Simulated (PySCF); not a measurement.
A molecule has these computed properties:

| Quantity | Value |
|---|---|
| mean static polarisability (M06-2X/def2-TZVPD, PySCF; gas phase, geometry PBE0-D3(BJ)/def2-TZVPD) | 22.7 bohr³ |
| dipole moment (PBE/def2-TZVPD, PySCF; gas phase, geometry B3LYP-D3(BJ)/def2-TZVPD) | 0.78 D |
| dipole moment (r2SCAN/def2-TZVPD, PySCF; gas phase, geometry B3LYP-D3(BJ)/def2-TZVPD) | 0.75 D |
| mean static polarisability (PBE/def2-TZVPD, PySCF; gas phase, geometry B3LYP-D3(BJ)/def2-TZVPD) | 25.0 bohr³ |
| dipole moment (M06-2X/def2-TZVPD, PySCF; gas phase, geometry PBE0-D3(BJ)/def2-TZVPD) | 0.77 D |
| mean static polarisability (r2SCAN/def2-TZVPD, PySCF; gas phase, geometry B3LYP-D3(BJ)/def2-TZVPD) | 23.3 bohr³ |

Problem. Identify it.
(A) CHF (SMILES [CH]F)
(B) C3H8 (SMILES CCC)
(C) C2H (SMILES [C]#C, multiplicity 2)
(D) C2H6Be⁺ (cation of SMILES [CH3][Be][CH3], charge +1, multiplicity 2)

Solution. C, C2H (SMILES [C]#C, multiplicity 2). The others differ: CHF (SMILES [CH]F) has dipole moment 1.50 D (r2SCAN/def2-TZVPD, PySCF) and dipole moment 1.49 D (PBE/def2-TZVPD, PySCF); C3H8 (SMILES CCC) has dipole moment 0.09 D (M06-2X/def2-TZVPD, PySCF; gas phase, geometry ωB97X-D3(BJ)/def2-SVP) and dipole moment 0.09 D (r2SCAN/def2-TZVPD, PySCF; gas phase, geometry B3LYP-D3(BJ)/def2-SVP); C2H6Be⁺ (cation of SMILES [CH3][Be][CH3], charge +1, multiplicity 2) has mean static polarisability 66.5 bohr³ (r2SCAN/def2-TZVPD, PySCF; gas phase, geometry r2SCAN-D4/def2-TZVP) and mean static polarisability 59.6 bohr³ (PBE/def2-TZVPD, PySCF; gas phase, geometry r2SCAN-D4/def2-TZVP).
